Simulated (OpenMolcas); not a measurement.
# SiH (SMILES [SiH]): levels of theory compared

Aim: a comparison of 3 runs (U-r2SCAN/6-311G, UPBE/6-311G, UPBE0/6-311G) of SiH. 

The calculation is run with OpenMolcas 26.06.

1 further run of the same task is left out (set aside as unsound or not needed).

### Step 1. The system as given

The species is SiH (2 atoms), meant as a doublet with charge 0. SMILES: `[SiH]`. The coordinates come from a GFN2-xTB relaxation.

Bond lengths: Si1–H2 1.517 Å.

### Step 2. A single-point energy at U-r2SCAN/6-311G (run 1)

geom.xyz

```xyz
2

Si     0.000000     0.000000     0.000000
H      0.000000     0.000000     1.516560
```

run.input

```
&gateway
baslib = $CurrDir
coord = geom.xyz
basis = 6-311G
group = NoSym
&seward
gridinput
Grid=UltraFine
End of Grid
&scf
uhf
spin = 2
ksdft = 2
1.0 MGGA_X_R2SCAN
1.0 MGGA_C_R2SCAN
thresholds = 1e-10 1e-07 1e-07 1e-05
prorbitals = 1 1
```

The basis set 6-311G is read from a file made from the Basis Set Exchange's data (not shown).

Started as:

```console
export MOLCAS_MEM=1860
pymolcas run.input > run.log
```

The log of the run:

```text
--- Start Module: gateway ---
[...]
--- Stop Module: gateway /rc=_RC_ALL_IS_WELL_ ---
--- Start Module: seward ---
[...]
      Basis functions           24
--- Stop Module: seward /rc=_RC_ALL_IS_WELL_ ---
--- Start Module: scf ---
[...]
       Convergence after  18 Iterations
[...]
::    Total KS-DFT energy                            -289.9419891751
[...]
      Total spin, S                                     0.5008789523
[...]
      Total electronic charge=   15.000000
      Total            charge=   -0.000000
[...]
      Dipole Moment (debye):
      Origin of the operator (angstrom)=    0.0000    0.0000    0.0527
                   X=  4.4023E-16               Y= -1.7339E-16               Z=  4.9970E-01           Total=  4.9970E-01
      Quadrupole Moment (debye*angstrom):
[...]
--- Stop Module: scf /rc=_RC_ALL_IS_WELL_ ---
[...]
```

Run time: 5.7 s. Hardware: 1 thread of Arm Neoverse V2, shared host; peak memory 0.37 GiB.

### Step 3. A single-point energy at UPBE/6-311G (run 2)

geom.xyz is that of step 2.

run.inp

```
>>> EXPORT MOLCAS_PRINT=2

&gateway
 baslib=$CurrDir
 coord=geom.xyz
 basis=6-311G
 group=NoSym

&seward
 gridinput
 Grid=UltraFine
 End of Grid

&scf
 uhf
 spin=2
 ksdft=PBE
 thresholds=1e-10 1e-07 1e-07 1e-05
 prorbitals=1 1
```

The basis set 6-311G is read from a file made from the Basis Set Exchange's data (not shown).

Started as:

```console
export MOLCAS_MEM=1860
pymolcas run.inp > run.log
```

The log of the run:

```text
--- Start Module: gateway ---
[...]
--- Stop Module: gateway /rc=_RC_ALL_IS_WELL_ ---
--- Start Module: seward ---
[...]
      Basis functions           24
--- Stop Module: seward /rc=_RC_ALL_IS_WELL_ ---
--- Start Module: scf ---
[...]
       Convergence after  42 Iterations
[...]
::    Total KS-DFT energy                            -289.8256565048
[...]
      Total spin, S                                     0.5004420807
[...]
      Total electronic charge=   15.000000
      Total            charge=   -0.000000
[...]
      Dipole Moment (debye):
      Origin of the operator (angstrom)=    0.0000    0.0000    0.0527
                   X= -9.0792E-13               Y=  3.9047E-13               Z=  4.4536E-01           Total=  4.4536E-01
      Quadrupole Moment (debye*angstrom):
[...]
--- Stop Module: scf /rc=_RC_ALL_IS_WELL_ ---
[...]
```

Wall time 8.1 s (1 thread of Arm Neoverse V2, shared host); peak memory 0.37 GiB.

### Step 4. The energy at UPBE0/6-311G (run 3)

geom.xyz is that of step 3.

run.input

```
* HSi Kohn-Sham DFT

&GATEWAY
 BasLib = $CurrDir
 Coord = geom.xyz
 Basis = 6-311G
 Group = NoSym

&SEWARD
 GridInput
 Grid=UltraFine
 End of Grid

&SCF
 UHF
 Spin = 2
 KSDFT = PBE0
 Thresholds = 1e-10 1e-07 1e-07 1e-05
 PrOrbitals = 1 1
```

The basis set 6-311G is read from a file made from the Basis Set Exchange's data (not shown).

Started as:

```console
export MOLCAS_MEM=1860
pymolcas run.input > run.log
```

The log of the run:

```text
--- Start Module: gateway ---
[...]
--- Stop Module: gateway /rc=_RC_ALL_IS_WELL_ ---
--- Start Module: seward ---
[...]
      Basis functions           24
--- Stop Module: seward /rc=_RC_ALL_IS_WELL_ ---
--- Start Module: scf ---
[...]
       Convergence after  96 Iterations
[...]
::    Total KS-DFT energy                            -289.8506418633
[...]
      Total spin, S                                     0.5005799239
[...]
      Total electronic charge=   15.000000
      Total            charge=   -0.000000
[...]
      Dipole Moment (debye):
      Origin of the operator (angstrom)=    0.0000    0.0000    0.0527
                   X= -8.6113E-11               Y=  5.0009E-11               Z=  4.7155E-01           Total=  4.7155E-01
      Quadrupole Moment (debye*angstrom):
[...]
--- Stop Module: scf /rc=_RC_ALL_IS_WELL_ ---
[...]
```

Run time: 17 s. Hardware: 1 thread of Arm Neoverse V2, shared host; peak memory 0.37 GiB.

### Step 5. Overview of the runs

```
run            level  energy (Eh)  dipole moment (D)  HOMO energy (eV)  LUMO energy (eV)  wall time
  1  U-r2SCAN/6-311G  -289.941989               0.50             -4.79             -4.16      5.7 s
  2      UPBE/6-311G  -289.825657               0.45             -4.49             -4.31      8.1 s
  3     UPBE0/6-311G  -289.850642               0.47             -5.52             -3.39       17 s
```

### Step 6. Outcome

| quantity | value |
| --- | --- |
| run 3: total energy | -289.85064 Eh |
| run 3: dipole moment | 0.47 D |
| run 3: HOMO energy (highest over α and β) | -5.52 eV |
| run 3: LUMO energy (lowest over α and β) | -3.39 eV |
| run 3: ⟨S²⟩ | 0.751 |

What this shows: The dipole moment (its size) runs from 0.45 D (UPBE/6-311G) to 0.50 D (U-r2SCAN/6-311G). Totals of different functionals can't be ranked against each other. All runs together took 31 s, the longest 17 s.
